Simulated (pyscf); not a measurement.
Thermochemistry of product channels of H₂Al–PH₂ + SiH₄ on the singlet surface, in eV, from ωB97M-D3(BJ)/def2-TZVP energies (ideal gas, 1 atm, RRHO with modes under 100 cm⁻¹ raised to 100, one conformer, R ln 2 for chiral ones without a mode under 150 cm⁻¹). Single points on ωB97X-D3(BJ)/def2-SVP structures (PySCF, gas phase).

```tsv
products	ΔE	ΔH(298 K)	ΔG(900 K)	ΔG(1200 K)
H₃Si–AlH–PH₂ + H₂	+0.22	+0.19	+0.19	+0.15
H₂Al–PH–SiH₃ + H₂	-0.14	-0.18	+0.03	+0.07
```

The conformer of H₂Al–PH–SiH₃ is a folded one, with a close Al···Si contact besides the Al–P and P–Si bonds. Its ΔG is for this closed form alone, without open-chain conformers.

These are energies of the channels, which say nothing of barriers.
